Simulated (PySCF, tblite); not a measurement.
# C₄H₈: protonation

Wanted: protonation for C₄H₈ (`C=C(C)C`).

Computed with tblite 0.8.0 and PySCF 2.14.0 and routines of our own; the level stands in each step. Atoms count from 0.

## 1. The system as given

12 atoms, charge 0, multiplicity 1; geometry from: start built from the parent or by distance geometry.

## 2. Optimising the geometry with GFN2-xTB

What the job is given:

```
{"job": {"kind": "relax", "xc": "GFN2-xTB", "basis": "xTB"}, "charge": 0, "multiplicity": 1}
C      1.314200    -0.409100     0.606600
C      0.119500    -0.066500     0.059300
C     -1.132600    -0.779700     0.440600
C      0.146600     1.066500    -0.932600
H      2.197800     0.135000     0.328300
H      1.422300    -1.195900     1.331500
H     -1.556100    -0.219200     1.320300
H     -1.001800    -1.818600     0.696300
H     -1.835000    -0.622600    -0.422900
H      1.160300     1.287200    -1.231900
H     -0.456200     0.714600    -1.796500
H     -0.376800     1.906900    -0.451000
```

Launch:

```
> OMP_NUM_THREADS=1 python redox_run.py task.json out
```

This one command runs all jobs of the session in turn.

The program printed:

```text
step      E/eV     max force
  0    -342.95760    3.222
  1    -343.07478    2.703
  2    -343.13562    0.708
  3    -343.15929    0.454
  4    -343.17642    0.240
  5    -343.17933    0.211
  6    -343.18502    0.194
  7    -343.18726    0.185
  8    -343.18973    0.139
  9    -343.19159    0.124
 10    -343.19339    0.120
 11    -343.19474    0.146
 12    -343.19605    0.146
 13    -343.19758    0.148
 14    -343.19923    0.166
 15    -343.20032    0.092
 16    -343.20076    0.051
 17    -343.20098    0.043
 18    -343.20122    0.065
 19    -343.20155    0.061
 20    -343.20192    0.065
 21    -343.20234    0.072
 22    -343.20293    0.081
 23    -343.20404    0.143
 24    -343.20613    0.193
 25    -343.20893    0.195
 26    -343.21161    0.179
 27    -343.21398    0.130
 28    -343.21541    0.141
 29    -343.21730    0.134
 30    -343.21920    0.141
 31    -343.22101    0.099
 32    -343.22189    0.091
 33    -343.22272    0.077
 34    -343.22342    0.104
 35    -343.22423    0.132
 36    -343.22507    0.140
 37    -343.22617    0.119
 38    -343.22690    0.066
 39    -343.22721    0.047
 40    -343.22729    0.025
 41    -343.22734    0.020
 42    -343.22741    0.018
 43    -343.22746    0.023
 44    -343.22750    0.022
 45    -343.22754    0.021
 46    -343.22759    0.018
 47    -343.22767    0.019
 48    -343.22775    0.026
 49    -343.22783    0.027
 50    -343.22790    0.028
 51    -343.22798    0.031
 52    -343.22806    0.029
 53    -343.22814    0.023
 54    -343.22820    0.022
 55    -343.22825    0.017
 56    -343.22830    0.019
 57    -343.22835    0.026
 58    -343.22843    0.032
 59    -343.22854    0.035
 60    -343.22875    0.048
 61    -343.22909    0.059
 62    -343.22955    0.054
 63    -343.23001    0.040
 64    -343.23028    0.029
 65    -343.23042    0.040
 66    -343.23045    0.051
 67    -343.23059    0.020
 68    -343.23060    0.030
 69    -343.23065    0.013
 70    -343.23067    0.009
```

Along the way: (not every step is listed)

```
step  energy from step 0 (eV)  largest force (eV/Å)
   0                   0.0000                3.2220
   1                  -0.1172                2.7034
   2                  -0.1780                0.7077
   3                  -0.2017                0.4540
   4                  -0.2188                0.2396
   5                  -0.2217                0.2110
   6                  -0.2274                0.1935
   7                  -0.2297                0.1847
   8                  -0.2321                0.1386
  13                  -0.2400                0.1480
  18                  -0.2436                0.0645
  23                  -0.2464                0.1429
  28                  -0.2578                0.1415
  33                  -0.2651                0.0768
  38                  -0.2693                0.0660
  43                  -0.2699                0.0229
  48                  -0.2702                0.0257
  53                  -0.2705                0.0230
  58                  -0.2708                0.0320
  63                  -0.2724                0.0404
  65                  -0.2728                0.0404
  66                  -0.2729                0.0510
  67                  -0.2730                0.0202
  68                  -0.2730                0.0302
  69                  -0.2731                0.0134
  70                  -0.2731                0.0092
```

Close pairs (by a distance rule), those that changed most:

```
  bond  before (Å)  after (Å)  change (Å)
 C2–H6       1.126      1.090      -0.036
 C0–C1       1.358      1.323      -0.035
 C2–H8       1.124      1.090      -0.034
C3–H10       1.111      1.090      -0.021
C3–H11       1.101      1.090      -0.011
 C2–H7       1.078      1.087      +0.009
 C1–C2       1.491      1.499      +0.008
 C1–C3       1.506      1.499      -0.007
```

The next job starts from the end point, and lists it.

## 3. Infrared spectrum with GFN2-xTB

What the job is given:

```
{"job": {"kind": "ir", "xc": "GFN2-xTB", "basis": "xTB"}, "charge": 0, "multiplicity": 1}
C      1.350360    -0.522123     0.523512
C      0.191421    -0.072819     0.071694
C     -1.117368    -0.699549     0.447404
C      0.089208     1.098472    -0.857575
H      2.285226    -0.063362     0.248529
H      1.413326    -1.367847     1.187339
H     -1.758617     0.030489     0.941019
H     -0.970122    -1.543660     1.115569
H     -1.639613    -1.046266    -0.443938
H      1.070127     1.506910    -1.085293
H     -0.388865     0.796557    -1.789093
H     -0.522684     1.881827    -0.411221
```

The program printed:

```text
mode    cm-1     km/mol
  1     106.2      0.00
  2     153.7      0.82
  3     377.9      0.31
  4     428.4      0.17
  5     429.5      1.93
  6     691.1      0.00
  7     868.2      3.43
  8     892.5     30.32
  9     955.6      0.28
 10     988.8      0.03
 11     999.5      0.00
 12    1072.3      9.68
 13    1082.1      6.69
 14    1281.4     21.70
 15    1400.9      8.52
 16    1402.1      0.70
 17    1427.1      9.52
 18    1476.4      0.00
 19    1481.5      0.65
 20    1487.4      8.27
 21    1492.5      6.64
 22    1740.0     29.94
 23    2997.9      3.39
 24    3001.4     63.22
 25    3010.7      2.34
 26    3017.3     61.94
 27    3047.9     45.22
 28    3049.6     17.38
 29    3101.6     23.99
 30    3124.0     61.26
ZPE 278.643  H(298)-E 295.695  G(298)-E 207.638 kJ/mol  S 295.35 J/(mol K)
```

Which atoms move in the most intense modes:

```
cm⁻¹  km/mol                                 atoms
 892    30.3             H4 37 %, H5 37 %, C0 23 %
1281    21.7                               C1 60 %
1740    29.9                      C1 55 %, C0 37 %
3001    63.2  H10 35 %, H11 30 %, H6 15 %, H8 11 %
3017    61.9  H11 28 %, H10 26 %, H8 23 %, H6 19 %
3048    45.2                      H9 76 %, H7 17 %
3102    24.0                      H4 49 %, H5 46 %
3124    61.3                      H5 46 %, H4 43 %
```

## 4. Relaxing the molecule at PBE0-D3(BJ)/def2-SVP

The job, as its differences from that of step 3:

```diff
@@ -1,2 +1,2 @@
-{"job": {"kind": "ir", "xc": "GFN2-xTB", "basis": "xTB"}, "charge": 0, "multiplicity": 1}
+{"job": {"xc": "PBE0", "basis": "def2-SVP", "d3": "d3bj", "grid": 1, "kind": "geom"}, "charge": 0, "multiplicity": 1}
 C      1.350360    -0.522123     0.523512
```

The program printed:

```text
step   0  E = -156.91752532  max force = 0.015414
step   1  E = -156.91897031  max force = 0.001830
step   2  E = -156.91897947  max force = 0.000046
optimisation converged
```

It took 12 s on 1 thread of Arm Neoverse N1, shared host.

The steps of the relaxation:

```
step  energy from step 0 (eV)  largest force component (eV/Å)
   0                   0.0000                          0.7926
   1                  -0.0393                          0.0941
   2                  -0.0396                          0.0024
```

Distances of close pairs at the start and the end, largest changes first:

```
  bond  before (Å)  after (Å)  change (Å)
 C0–H5       1.077      1.094      +0.017
 C0–H4       1.077      1.094      +0.017
 C0–C1       1.323      1.338      +0.015
C3–H11       1.090      1.103      +0.014
C3–H10       1.090      1.103      +0.014
 C2–H8       1.090      1.103      +0.014
 C2–H6       1.090      1.103      +0.014
 C2–H7       1.087      1.099      +0.012
```

The end geometry stands in the next job.

```
                         at the end point                value
  point group (found at 0.08 Å tolerance)                  C2v
rotational constants (GHz, main isotopes)  9.132, 8.419, 4.633
                        dipole moment (D)                 0.59
```

## 5. Harmonic vibrations (C4H8): PBE0-D3(BJ)/def2-SVP

What the job is given:

```
{"job": {"xc": "PBE0", "basis": "def2-SVP", "d3": "d3bj", "grid": 2, "kind": "hessian"}, "charge": 0, "multiplicity": 1}
C      1.360999    -0.522653     0.531352
C      0.188451    -0.072478     0.070208
C     -1.115951    -0.708229     0.449610
C      0.093979     1.100175    -0.860119
H      2.305104    -0.049456     0.246543
H      1.415848    -1.379603     1.208854
H     -1.778623     0.021412     0.945753
H     -0.976522    -1.562611     1.126538
H     -1.656104    -1.060844    -0.445643
H      1.081952     1.519377    -1.096322
H     -0.394486     0.811894    -1.806673
H     -0.525646     1.900896    -0.421344
```

The program printed:

```text
coarse grid: 9304 points
cycle   1  E = -156.8616613344  dE =  1.500e-01  |g| = 3.357e-01  |ddm| = 3.273e+00
cycle   2  E = -156.8615979828  dE =  6.335e-05  |g| = 3.451e-01  |ddm| = 7.830e-01
cycle   3  E = -156.8948089985  dE = -3.321e-02  |g| = 1.717e-02  |ddm| = 4.123e-01
cycle   4  E = -156.8947736673  dE =  3.533e-05  |g| = 2.125e-02  |ddm| = 3.696e-02
cycle   5  E = -156.8948939948  dE = -1.203e-04  |g| = 2.405e-03  |ddm| = 2.101e-02
cycle   6  E = -156.8948953360  dE = -1.341e-06  |g| = 6.726e-04  |ddm| = 3.345e-03
final grid: 87808 points
cycle   7  E = -156.9189859593  dE = -1.742e-05  |g| = 6.525e-03  |ddm| = 2.075e-02
cycle   8  E = -156.9189835368  dE =  2.422e-06  |g| = 7.215e-03  |ddm| = 1.520e-02
cycle   9  E = -156.9189978404  dE = -1.430e-05  |g| = 9.689e-04  |ddm| = 8.350e-03
cycle  10  E = -156.9189980828  dE = -2.424e-07  |g| = 9.062e-05  |ddm| = 9.364e-04
cycle  11  E = -156.9189980850  dE = -2.182e-09  |g| = 2.073e-05  |ddm| = 1.257e-04
cycle  12  E = -156.9189980851  dE = -9.948e-11  |g| = 8.642e-06  |ddm| = 3.617e-05
converged SCF energy = -156.9189980851

mode    cm-1
  1     171.5
  2     212.8
  3     383.1
  4     437.2
  5     446.5
  6     701.3
  7     842.5
  8     918.8
  9     952.8
 10     982.7
 11    1005.1
 12    1069.9
 13    1091.3
 14    1299.3
 15    1384.3
 16    1405.3
 17    1417.6
 18    1439.4
 19    1449.2
 20    1458.2
 21    1469.9
 22    1754.6
 23    3038.4
 24    3042.7
 25    3114.5
 26    3115.9
 27    3158.8
 28    3163.9
 29    3164.8
 30    3258.4
ZPE 283.221  H(298)-E 299.641  G(298)-E 213.248 kJ/mol  S 289.76 J/(mol K)
```

Run time: 3 min. Hardware: 1 thread of Arm Neoverse N1, shared host; peak memory 1.4 GiB.

Zero-point energy 283.22 kJ/mol (xTB gave 278.64).

## 6. Single point (C4H8): PBE0-D3(BJ)/def2-TZVP

Geometry: PBE0-D3(BJ)/def2-SVP.

The job, as its differences from that of step 5:

```diff
@@ -1,2 +1,2 @@
-{"job": {"xc": "PBE0", "basis": "def2-SVP", "d3": "d3bj", "grid": 2, "kind": "hessian"}, "charge": 0, "multiplicity": 1}
+{"job": {"kind": "sp", "xc": "PBE0", "basis": "def2-TZVP", "d3": "d3bj", "grid": 2}, "charge": 0, "multiplicity": 1}
 C      1.360999    -0.522653     0.531352
```

The program printed:

```text
coarse grid: 9304 points
cycle   1  E = -157.0565571850  dE =  1.718e-01  |g| = 3.834e-01  |ddm| = 2.313e+00
cycle   2  E = -157.0520966552  dE =  4.461e-03  |g| = 4.090e-01  |ddm| = 6.116e-01
cycle   3  E = -157.0968102560  dE = -4.471e-02  |g| = 1.668e-02  |ddm| = 3.613e-01
cycle   4  E = -157.0968462581  dE = -3.600e-05  |g| = 1.269e-02  |ddm| = 2.267e-02
cycle   5  E = -157.0968854100  dE = -3.915e-05  |g| = 2.320e-03  |ddm| = 9.970e-03
cycle   6  E = -157.0968863569  dE = -9.469e-07  |g| = 1.199e-03  |ddm| = 2.068e-03
final grid: 87808 points
cycle   7  E = -157.0865651374  dE = -4.317e-05  |g| = 7.512e-03  |ddm| = 6.375e-02
cycle   8  E = -157.0865562673  dE =  8.870e-06  |g| = 9.426e-03  |ddm| = 1.213e-02
cycle   9  E = -157.0865790080  dE = -2.274e-05  |g| = 1.687e-03  |ddm| = 6.667e-03
cycle  10  E = -157.0865797026  dE = -6.946e-07  |g| = 1.889e-04  |ddm| = 1.124e-03
cycle  11  E = -157.0865797116  dE = -9.029e-09  |g| = 4.166e-05  |ddm| = 2.081e-04
converged SCF energy = -157.0865797116
```

Wall time 8.6 s (1 thread of Arm Neoverse N1, shared host).

## 7. Optimising the geometry with GFN2-xTB

This step treats C4H9+, `C[C+](C)C`.

What the job is given:

```
{"job": {"kind": "relax", "xc": "GFN2-xTB", "basis": "xTB"}, "charge": 1, "multiplicity": 1}
C      1.377200    -0.528800     0.526100
C      0.177700    -0.063800     0.047200
C     -1.098500    -0.715800     0.452800
C      0.091500     1.114800    -0.880700
H      2.301900    -0.053300     0.257900
H      1.404800    -1.381300     1.200100
H     -1.778200     0.027200     0.934700
H     -0.965100    -1.553600     1.131600
H     -1.647100    -1.067700    -0.446900
H      1.072600     1.516700    -1.091000
H     -0.401400     0.807900    -1.813500
H     -0.534100     1.894200    -0.421500
H      1.301800     0.254200     1.270100
```

The program printed:

```text
step      E/eV     max force
  0    -344.23997    3.332
  1    -344.48489    1.967
  2    -344.68594    1.291
  3    -344.84005    1.442
  4    -344.90575    0.880
  5    -344.96018    0.609
  6    -344.97447    0.534
  7    -344.99464    0.494
  8    -345.00873    0.436
  9    -345.02358    0.410
 10    -345.03484    0.394
 11    -345.04361    0.232
 12    -345.04796    0.175
 13    -345.04989    0.161
 14    -345.05128    0.153
 15    -345.05271    0.105
 16    -345.05412    0.126
 17    -345.05535    0.084
 18    -345.05636    0.093
 19    -345.05709    0.060
 20    -345.05751    0.051
 21    -345.05775    0.039
 22    -345.05795    0.043
 23    -345.05818    0.042
 24    -345.05839    0.037
 25    -345.05851    0.023
 26    -345.05857    0.023
 27    -345.05865    0.026
 28    -345.05883    0.053
 29    -345.05919    0.086
 30    -345.05982    0.117
 31    -345.06070    0.122
 32    -345.06181    0.125
 33    -345.06348    0.147
 34    -345.06590    0.236
 35    -345.06916    0.270
 36    -345.07309    0.211
 37    -345.07330    0.285
 38    -345.07635    0.152
 39    -345.07802    0.097
 40    -345.07923    0.098
 41    -345.08169    0.136
 42    -345.08404    0.107
 43    -345.08830    0.135
 44    -345.09207    0.177
 45    -345.08822    0.362
 46    -345.09490    0.118
 47    -345.09617    0.103
 48    -345.09634    0.216
 49    -345.09929    0.072
 50    -345.10019    0.066
 51    -345.10162    0.058
 52    -345.10191    0.033
 53    -345.10209    0.032
 54    -345.10219    0.020
 55    -345.10224    0.016
 56    -345.10226    0.013
 57    -345.10228    0.013
 58    -345.10231    0.011
 59    -345.10232    0.014
 60    -345.10234    0.014
 61    -345.10237    0.013
 62    -345.10242    0.020
 63    -345.10251    0.026
 64    -345.10261    0.025
 65    -345.10268    0.020
 66    -345.10272    0.016
 67    -345.10275    0.014
 68    -345.10279    0.014
 69    -345.10286    0.015
 70    -345.10291    0.014
 71    -345.10294    0.016
 72    -345.10296    0.016
 73    -345.10299    0.018
 74    -345.10304    0.022
 75    -345.10310    0.019
 76    -345.10314    0.010
 77    -345.10315    0.011
 78    -345.10316    0.009
 79    -345.05746    0.827
 80    -345.09232    0.373
 81    -345.10404    0.250
 82    -345.10616    0.136
 83    -345.10678    0.038
 84    -345.10687    0.031
 85    -345.10701    0.023
 86    -345.10709    0.027
 87    -345.10718    0.023
 88    -345.10724    0.020
 89    -345.10730    0.021
 90    -345.10736    0.020
 91    -345.10741    0.020
 92    -345.10745    0.015
 93    -345.10749    0.021
 94    -345.10754    0.024
 95    -345.10760    0.019
 96    -345.10765    0.019
 97    -345.10769    0.019
 98    -345.10774    0.026
 99    -345.10783    0.031
100    -345.10792    0.031
101    -345.10799    0.033
102    -345.10808    0.031
103    -345.10821    0.038
104    -345.10849    0.066
105    -345.10899    0.094
106    -345.10962    0.093
107    -345.11033    0.054
108    -345.11093    0.063
109    -345.11163    0.098
110    -345.11216    0.174
111    -345.11404    0.162
112    -345.11539    0.143
113    -345.11653    0.050
114    -345.11669    0.036
115    -345.11685    0.036
116    -345.11708    0.039
117    -345.11722    0.022
118    -345.11726    0.018
119    -345.11731    0.021
120    -345.11737    0.029
121    -345.11744    0.027
122    -345.11749    0.024
123    -345.11753    0.016
124    -345.11757    0.019
125    -345.11761    0.022
126    -345.11766    0.029
127    -345.11771    0.033
128    -345.11776    0.025
129    -345.11780    0.012
130    -345.11782    0.012
131    -345.11785    0.015
132    -345.11788    0.022
133    -345.11794    0.025
134    -345.11803    0.024
135    -345.11813    0.022
136    -345.11820    0.025
137    -345.11828    0.031
138    -345.11837    0.028
139    -345.11848    0.034
140    -345.11861    0.038
141    -345.11874    0.042
142    -345.11887    0.036
143    -345.11899    0.021
144    -345.11904    0.040
145    -345.11910    0.019
146    -345.11913    0.013
147    -345.11917    0.011
148    -345.11919    0.009
```

The steps of the relaxation: (not every step is listed)

```
step  energy from step 0 (eV)  largest force (eV/Å)
   0                   0.0000                3.3322
   1                  -0.2449                1.9675
   2                  -0.4460                1.2908
   3                  -0.6001                1.4421
   4                  -0.6658                0.8796
   5                  -0.7202                0.6092
   6                  -0.7345                0.5335
   7                  -0.7547                0.4938
   8                  -0.7688                0.4355
  21                  -0.8178                0.0394
  34                  -0.8259                0.2362
  47                  -0.8562                0.1033
  60                  -0.8624                0.0141
  73                  -0.8630                0.0175
  86                  -0.8671                0.0275
  99                  -0.8679                0.0309
 112                  -0.8754                0.1432
 125                  -0.8776                0.0225
 138                  -0.8784                0.0284
 143                  -0.8790                0.0212
 144                  -0.8791                0.0397
 145                  -0.8791                0.0193
 146                  -0.8792                0.0126
 147                  -0.8792                0.0115
 148                  -0.8792                0.0088
```

Close pairs (by a distance rule), those that changed most:

```
  bond  before (Å)  after (Å)  change (Å)
 C0–C1       1.373      1.448      +0.075
 C1–C3       1.503      1.448      -0.055
 C1–C2       1.489      1.448      -0.041
 C2–H6       1.116      1.087      -0.029
 C0–H4       1.074      1.096      +0.022
 C2–H8       1.111      1.096      -0.015
C0–H12       1.083      1.096      +0.013
 C2–H7       1.086      1.096      +0.009
```

The next job starts from the end point, and lists it.

(Continued in part 2 of 3.)
